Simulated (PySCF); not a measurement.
A molecule has these computed properties:

```
Property                                                                                              Value
-----------------------------------------------------------------------------------------------  ----------
highest occupied level (PBE0/def2-TZVPD, PySCF; gas phase, geometry B3LYP-D3(BJ)/def2-TZVP)       -13.84 eV
mean static polarisability (PBE/def2-TZVPD, PySCF; gas phase, geometry B3LYP-D3(BJ)/def2-TZVP)   48.3 bohr³
highest occupied level (B3LYP/def2-TZVPD, PySCF; gas phase, geometry PBE0-D3(BJ)/def2-TZVP)       -13.69 eV
mean static polarisability (B3LYP/def2-TZVPD, PySCF; gas phase, geometry PBE0-D3(BJ)/def2-TZVP)  45.0 bohr³
highest occupied level (PBE/def2-TZVPD, PySCF; gas phase, geometry B3LYP-D3(BJ)/def2-TZVP)        -12.72 eV
orbital gap (B3LYP/def2-TZVPD, PySCF; gas phase, geometry PBE0-D3(BJ)/def2-TZVP)                    3.69 eV
orbital gap (PBE/def2-TZVPD, PySCF; gas phase, geometry B3LYP-D3(BJ)/def2-TZVP)                     2.25 eV
mean static polarisability (PBE0/def2-TZVPD, PySCF; gas phase, geometry B3LYP-D3(BJ)/def2-TZVP)  44.7 bohr³
orbital gap (PBE0/def2-TZVPD, PySCF; gas phase, geometry B3LYP-D3(BJ)/def2-TZVP)                    4.21 eV
```

Q: To which candidate do these values belong?
(A) C2H5Be+ (SMILES [Be+][CH2]C)
(B) HBe (SMILES [BeH], multiplicity 2)
(C) CH4N (SMILES C[NH], multiplicity 2)
(D) C2H5Be (SMILES [Be][CH2]C, multiplicity 2)

A: A, C2H5Be+ (SMILES [Be+][CH2]C). The others differ: CH4N (SMILES C[NH], multiplicity 2) has mean static polarisability 25.3 bohr³ (PBE/def2-TZVPD, PySCF; gas phase, geometry PBE0-D3(BJ)/def2-TZVP) and mean static polarisability 24.1 bohr³ (PBE0/def2-TZVPD, PySCF); C2H5Be (SMILES [Be][CH2]C, multiplicity 2) has mean static polarisability 57.8 bohr³ (PBE0/def2-TZVPD, PySCF; gas phase, geometry r2SCAN-D4/def2-TZVP) and mean static polarisability 60.3 bohr³ (PBE/def2-TZVPD, PySCF; gas phase, geometry r2SCAN-D4/def2-TZVP); HBe (SMILES [BeH], multiplicity 2) has mean static polarisability 33.5 bohr³ (PBE/def2-TZVPD, PySCF; gas phase, geometry PBE0-D3(BJ)/def2-TZVPD) and mean static polarisability 32.5 bohr³ (B3LYP/def2-TZVPD, PySCF; gas phase, geometry PBE0-D3(BJ)/def2-TZVPD).
